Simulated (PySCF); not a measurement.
Lewis adducts of Zr(F)4. All species are isolated molecules in the gas phase. One relaxed conformer stands for each flexible species; it need not be the lowest. Strings in code marks are SMILES. In the def2 sets, heavy atoms carry core potentials. All members: neutral, multiplicity 1. Level: TPSSh-D3(BJ)/def2-TZVP // BP86-D3(BJ)/def2-SVP (PySCF), beside PBE-D3(BJ)/def2-TZVP // BP86-D3(BJ)/def2-SVP (PySCF) at the same geometries. 

```json
[
 {"species": "`c1ccncc1`", "HOMO–LUMO gap, PBE (eV)": "4.04", "HOMO–LUMO gap, TPSSh-D3(BJ) (eV)": "5.30"},
 {"species": "`CN(C)C`", "HOMO–LUMO gap, PBE (eV)": "5.11", "HOMO–LUMO gap, TPSSh-D3(BJ) (eV)": "withheld"},
 {"species": "`N`", "HOMO–LUMO gap, PBE (eV)": "6.28", "HOMO–LUMO gap, TPSSh-D3(BJ) (eV)": "7.58"},
 {"species": "[Zr(F)4(CH3OH)]", "HOMO–LUMO gap, PBE (eV)": "6.52", "HOMO–LUMO gap, TPSSh-D3(BJ) (eV)": "7.87"},
 {"species": "[Zr(F)4(CH3CN)]", "HOMO–LUMO gap, PBE (eV)": "6.57", "HOMO–LUMO gap, TPSSh-D3(BJ) (eV)": "7.96"},
 {"species": "`O`", "HOMO–LUMO gap, PBE (eV)": "6.82", "HOMO–LUMO gap, TPSSh-D3(BJ) (eV)": "8.28"},
 {"species": "[Zr(F)4(H2O)]", "HOMO–LUMO gap, PBE (eV)": "7.20", "HOMO–LUMO gap, TPSSh-D3(BJ) (eV)": "8.58"},
 {"species": "`CC#N`", "HOMO–LUMO gap, PBE (eV)": "7.60", "HOMO–LUMO gap, TPSSh-D3(BJ) (eV)": "8.80"}
]
```

Problem. Fit y = a + b·x, y being the HOMO–LUMO gap at the first level, to the 7 complete rows by least squares, with x = the PBE value in eV. Give a, b and the rms residual, and predict the withheld value.

Solution. Means of the 7 rows: x̄ = 6.4329, ȳ = 7.7671 eV. Σ(x − x̄)² = 7.8761 and Σ(x − x̄)(y − ȳ) = 7.9952, so b = 1.015 and a = ȳ − b·x̄ = 1.238 eV. The rms residual is 0.079 eV. At x = 5.11 the line gives 6.42 eV. The run for `CN(C)C` gave 6.31 eV, so the line is off by 0.11 eV, within twice the rms residual.

Codes: PySCF.
